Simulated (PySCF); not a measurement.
System: rock-salt LiF. Method: EOM-CCSD (PySCF, GTH pseudopotentials, Gaussian basis, TZ basis).

The same calculation (at the measured cell, 8.158 Å³/atom) with different numerical settings; throughout: k mesh 2×2×2:

```tsv
run	orbitals correlated	gap over the k-points evaluated (eV)	rough time
1	14	11.411	7 core-min
2	27	11.149	2 core-h
3	40	[?]	5 core-h
```

Question: Fill in the missing entries.

Answer: 
- 3, gap over the k-points evaluated (eV): 11.241

In the column gap over the k-points evaluated (eV) the first row differs from the last by +0.170 and the next to last by -0.092.

The last row is no converged limit: the gaps come from one small k mesh, with no extrapolation to the bulk crystal and no Madelung shift. That finite-size error is much larger than the differences between these rows, so only the trend with the orbitals correlated is to be read here, not LiF's gap.
